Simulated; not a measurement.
# Nudged elastic band run: BClH4S

Input:

```yaml
crystal:
  periodic: [false, false, false]
  atoms:
    - { symbol: B, position_ang: [0.028241, -0.067296, 0.102935] }
    - { symbol: Cl, position_ang: [-0.606897, 0.580064, 1.690669] }
    - { symbol: H, position_ang: [1.203684, 0.124453, -0.101281] }
    - { symbol: H, position_ang: [-0.730267, 0.022895, -0.833416] }
    - { symbol: S, position_ang: [0.077651, -2.185171, 0.263621] }
    - { symbol: H, position_ang: [-1.157976, -2.409563, 0.773734] }
    - { symbol: H, position_ang: [0.667764, -2.314284, 1.477137] }
basis:
  gaussian: { orbitals: def2-SVP }
hamiltonian:
  xc: b3lyp
neb:
  order_check: false
  images: 5
  f_tol: 0.03
  max_iterations: 60
  final_atoms:
    - { symbol: B, position_ang: [0.14412618, -0.58103889, -0.53990721] }
    - { symbol: Cl, position_ang: [-0.13935843, 0.1713515, 3.04090106] }
    - { symbol: H, position_ang: [1.20341014, -0.018178, -0.58128923] }
    - { symbol: H, position_ang: [-0.88806277, -0.06319618, -0.86261778] }
    - { symbol: S, position_ang: [0.20000168, -2.27594433, 0.01914758] }
    - { symbol: H, position_ang: [-1.11896831, -2.57893071, -0.05433011] }
    - { symbol: H, position_ang: [0.08105152, -0.90296539, 2.3514947] }
  initial_path:
    images:
      - { positions_ang: [[0.028241, -0.067296, 0.102935], [-0.606897, 0.580064, 1.690669], [1.203684, 0.124453, -0.101281], [-0.730267, 0.022895, -0.833416], [0.077651, -2.185171, 0.263621], [-1.157976, -2.409563, 0.773734], [0.667764, -2.314284, 1.477137]] }
      - { positions_ang: [[0.05020787, -0.05527653, 0.05791168], [-0.41340477, 0.4104898, 1.85117554], [1.18663992, 0.03797396, -0.25617108], [-0.78662821, 0.02102136, -0.78403137], [0.04809731, -2.14822229, 0.42560338], [-1.03213917, -2.56148112, 0.47848724], [0.42942705, -1.95340719, 1.6004236]] }
      - { positions_ang: [[0.07217473, -0.04325706, 0.01288837], [-0.21991253, 0.24091561, 2.01168208], [1.16959584, -0.04850508, -0.41106117], [-0.84298941, 0.01914773, -0.73464674], [0.01854361, -2.11127359, 0.58758577], [-0.90630234, -2.71339924, 0.18324049], [0.1910901, -1.59253038, 1.7237102]] }
      - { positions_ang: [[0.0941416, -0.03123759, -0.03213495], [-0.0264203, 0.07134141, 2.17218862], [1.15255176, -0.13498411, -0.56595125], [-0.89935062, 0.01727409, -0.68526211], [-0.01101008, -2.07432488, 0.74956815], [-0.7804655, -2.86531735, -0.11200627], [-0.04724686, -1.23165357, 1.84699681]] }
      - { positions_ang: [[0.11080312, -0.21450469, -0.20139237], [-0.06406634, 0.10467811, 2.46175943], [1.16950455, -0.09604874, -0.57106391], [-0.895588, -0.00954933, -0.74438066], [0.05932717, -2.14153136, 0.50609463], [-0.89329977, -2.76985514, -0.09278088], [-0.00448073, -1.12209085, 2.01516277]] }
      - { positions_ang: [[0.12746465, -0.39777179, -0.37064979], [-0.10171239, 0.1380148, 2.75133024], [1.18645734, -0.05711337, -0.57617657], [-0.89182539, -0.03637275, -0.80349922], [0.12966442, -2.20873784, 0.2626211], [-1.00613404, -2.67439292, -0.0735555], [0.0382854, -1.01252812, 2.18332873]] }
      - { positions_ang: [[0.14412618, -0.58103889, -0.53990721], [-0.13935843, 0.1713515, 3.04090106], [1.20341014, -0.018178, -0.58128923], [-0.88806277, -0.06319618, -0.86261778], [0.20000168, -2.27594433, 0.01914758], [-1.11896831, -2.57893071, -0.05433011], [0.08105152, -0.90296539, 2.3514947]] }
```

Launched with:

```bash
$ dft run input.yaml --threads 1 --pin off --max-ram 2048MiB --backend cpu --events-out ev --progress --plain --runs-dir out
```

Output, in part (warnings, iteration lines, the closing report on the highest movable image, with atoms numbered from 0):

```
NEB end point (image 0): max|allowed force component| = 7.675e-3 eV/Å (the criterion of neb.relax_end_points is 1.000e-2)
NEB end point (image 6): max|allowed force component| = 1.809e-2 eV/Å (the criterion of neb.relax_end_points is 1.000e-2)
NEB iter   1: max|band force component| = 8.051e0 eV/Å  barrier→ = 3.4566 eV  barrier← = 3.2620 eV  Δτ_max = 0.1983 Å  (168 SCF iters)
NEB iter   2: max|band force component| = 4.221e0 eV/Å  barrier→ = 1.6613 eV  barrier← = 1.4666 eV  Δτ_max = 0.2000 Å  (140 SCF iters)
NEB iter   3: max|band force component| = 1.834e0 eV/Å  barrier→ = 1.0625 eV  barrier← = 0.8679 eV  Δτ_max = 0.1960 Å  (135 SCF iters)
NEB iter   4: max|band force component| = 8.358e-1 eV/Å  barrier→ = 0.8042 eV  barrier← = 0.6096 eV  Δτ_max = 0.1551 Å  (138 SCF iters)
NEB iter   5: max|band force component| = 7.521e-1 eV/Å  barrier→ = 0.7200 eV  barrier← = 0.5253 eV  CI = image 3  Δτ_max = 0.1315 Å  (139 SCF iters)
NEB iter   6: max|band force component| = 3.742e-1 eV/Å  barrier→ = 0.8385 eV  barrier← = 0.6439 eV  CI = image 3  Δτ_max = 0.0525 Å  (136 SCF iters)
NEB iter   7: max|band force component| = 1.889e-1 eV/Å  barrier→ = 0.8280 eV  barrier← = 0.6333 eV  CI = image 3  Δτ_max = 0.0233 Å  (138 SCF iters)
NEB iter   8: max|band force component| = 9.757e-2 eV/Å  barrier→ = 0.8236 eV  barrier← = 0.6289 eV  CI = image 3  Δτ_max = 0.1976 Å  (130 SCF iters)
NEB iter   9: max|band force component| = 2.958e0 eV/Å  barrier→ = 0.8217 eV  barrier← = 0.6271 eV  CI = image 3  Δτ_max = 0.0981 Å  (133 SCF iters)
NEB iter  10: max|band force component| = 9.308e-1 eV/Å  barrier→ = 0.8211 eV  barrier← = 0.6265 eV  CI = image 3  Δτ_max = 0.1871 Å  (135 SCF iters)
NEB iter  11: max|band force component| = 3.464e-1 eV/Å  barrier→ = 0.8210 eV  barrier← = 0.6264 eV  CI = image 3  Δτ_max = 0.1840 Å  (121 SCF iters)
NEB iter  12: max|band force component| = 2.546e0 eV/Å  barrier→ = 0.8210 eV  barrier← = 0.6263 eV  CI = image 3  Δτ_max = 0.1050 Å  (118 SCF iters)
NEB iter  13: max|band force component| = 5.779e-1 eV/Å  barrier→ = 0.8210 eV  barrier← = 0.6263 eV  CI = image 3  Δτ_max = 0.0756 Å  (106 SCF iters)
NEB iter  14: max|band force component| = 2.094e-1 eV/Å  barrier→ = 0.8210 eV  barrier← = 0.6263 eV  CI = image 3  Δτ_max = 0.0364 Å  (103 SCF iters)
NEB iter  15: max|band force component| = 1.327e-1 eV/Å  barrier→ = 0.8210 eV  barrier← = 0.6263 eV  CI = image 3  Δτ_max = 0.0258 Å  (102 SCF iters)
NEB iter  16: max|band force component| = 6.604e-2 eV/Å  barrier→ = 0.8210 eV  barrier← = 0.6263 eV  CI = image 3  Δτ_max = 0.0213 Å  (99 SCF iters)
NEB iter  17: max|band force component| = 2.417e-2 eV/Å  barrier→ = 0.8210 eV  barrier← = 0.6263 eV  CI = image 3  Δτ_max = 0.0000 Å  (221 SCF iters)
Total energy: -24092.50851573 eV, -885.3833574641 hartree
Atom 0 at     0.119358    -0.359841    -0.045544 Å, force    -0.000015     0.000037     0.000084 eV/Å
Atom 1 at    -0.217880     0.184965     2.001212 Å, force     0.000023    -0.000035    -0.000072 eV/Å
Atom 2 at     1.202221     0.092817    -0.292155 Å, force     0.000004    -0.000021    -0.000007 eV/Å
Atom 3 at    -0.868631    -0.033207    -0.640480 Å, force    -0.000010     0.000006    -0.000009 eV/Å
Atom 4 at     0.263038    -2.265960     0.341688 Å, force     0.000083    -0.000005    -0.000046 eV/Å
Atom 5 at    -1.051817    -2.583101     0.270158 Å, force    -0.000066    -0.000034    -0.000012 eV/Å
Atom 6 at     0.035911    -1.284575     1.738520 Å, force    -0.000019     0.000051     0.000062 eV/Å
Dipole moment:    -0.167484    -0.299938     0.055679 e Å
```

It converged. A vibrational analysis at the climbing image gives one clearly imaginary mode, 777i cm⁻¹: a first-order saddle point. The orbitals stay closed-shell, which can raise the energy where a bond breaks towards radicals; this wasn't checked here.

Final band (atoms are numbered from 1 in the order of the input):

```tsv
image	path coordinate (Å)	energy (kcal/mol)	B1–Cl2 (Å)	S5–H7 (Å)	Cl2–H7 (Å)
0	0.00	0.0	1.83	1.36	3.17
1	0.60	0.9	1.83	1.35	2.84
2	1.21	5.9	1.88	1.37	2.19
3	1.81	18.9	2.14	1.72	1.51
4	2.34	10.2	2.66	2.18	1.32
5	2.86	5.3	3.18	2.53	1.30
6	3.39	4.5	3.67	2.71	1.30
```

Run time: 5 min on 1 thread of Arm Neoverse N1, with other jobs on the host, peak memory 0.13 GiB.
